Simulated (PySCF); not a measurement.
PySCF input:

```python
from pyscf import gto, scf, dft

mol = gto.M(
    atom='''
    Si    0.00024619   -0.01101351    1.17211551
    Si   -0.00024619    0.01101351   -1.17211551
    H    -0.00038068    1.37523852    1.69966304
    H    -1.20404743   -0.71202958    1.68030332
    H     1.20549084   -0.71075196    1.67980924
    H     0.00038068   -1.37523852   -1.69966304
    H    -1.20549084    0.71075196   -1.67980924
    H     1.20404743    0.71202958   -1.68030332
    ''',
    basis='def2-tzvpd',
    charge=0,
    spin=2,
    verbose=4,
)

mf = dft.UKS(mol, xc='m062x').density_fit(auxbasis='def2-universal-jkfit')
mf.grids.level = 4
mf.conv_tol = 1e-9
mf.max_cycle = 100
mf.max_memory = 1500
mf.kernel()
if not mf.converged:
    mf = mf.newton()
    mf.kernel(mf.make_rdm1())
for _ in range(2):
    mo, _, stable, _ = mf.stability(return_status=True)
    if stable:
        break
    mf.kernel(mf.make_rdm1(mo, mf.mo_occ))
mf.analyze()
```

Q: What final total energy does it print?

A: -582.29197 Eh (M06-2X/def2-TZVPD).

This state (charge 0, triplet) is run at the relaxed geometry of the species with charge 0 and multiplicity 1, and is a spin state other than that species' own.
